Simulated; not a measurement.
The (331) face of germanium in a growth gas of 760 Torr H2 at 1200 K. For the counts of H on the top face that lie lowest in this gas, and for the bare face, the lowest of the starts tried (cell area 72.3 Å²). G₀ is the top face's excess energy a cell: the slab's energy less bulk crystal and ½ H2 at 0 K for each atom, less the H-closed bottom (half the excess of the slab with H on both faces). Vibrations of the surface, zero-point energies and the entropy of mixing on the surface are left out, and the structures are those that fit small cells.

Level of theory: PBE (plane waves to 420 eV, PAW).

| structure (named by its start) | H | G₀ (eV a cell) |
|---|---|---|
| no caps | 0 | 4.71 |
| H on 5 of 6 dangling bonds, none on a Ge atom 0.3 Å lower (ends with 0.9 μB) | 5 | 2.16 |
| H on every dangling bond | 6 | 1.43 |

Gas data: H2 has Θ_rot = 85.35 K, σ = 2, Θ_vib = 5987 K.

Find the chemical potential of H in this gas, then the surface energy of each structure. Which one does the gas favour?

For an ideal gas μ = −kT ln(q_t q_r q_v) with q_t = (2πmkT/h²)^(3/2) kT/p, q_r = T/(σΘ_rot), q_v = 1/(1 − e^(−Θ_vib/T)); kT = 0.1034 eV. H2: q_t = 3660000, q_r = 7.03, q_v = 1.007, μ = -1.765 eV, so Δμ(H) = -0.883 eV. With γ = (G₀ − n_H Δμ(H))/A and 1 eV/Å² = 16.02 J/m²: 0 H: 1.04 J/m²; 5 H: 1.46 J/m²; 6 H: 1.49 J/m². Lowest: no caps, by 0.41 J/m².

Loss of hydrogen. The H-covered start (6 H) and the lowest bare one cross where Δμ(H) = (G₀(H) − G₀(bare))/n_H = -0.55 eV; at 760 Torr H2 the formula above reaches that value near 805 K. Above it the bare face is lower. The bare row is the best of small cells; a real clean face may reconstruct on a larger one and lie lower, which would bring the crossing down, and partly covered structures and the entropy of mixing smear the change over a range of temperature.
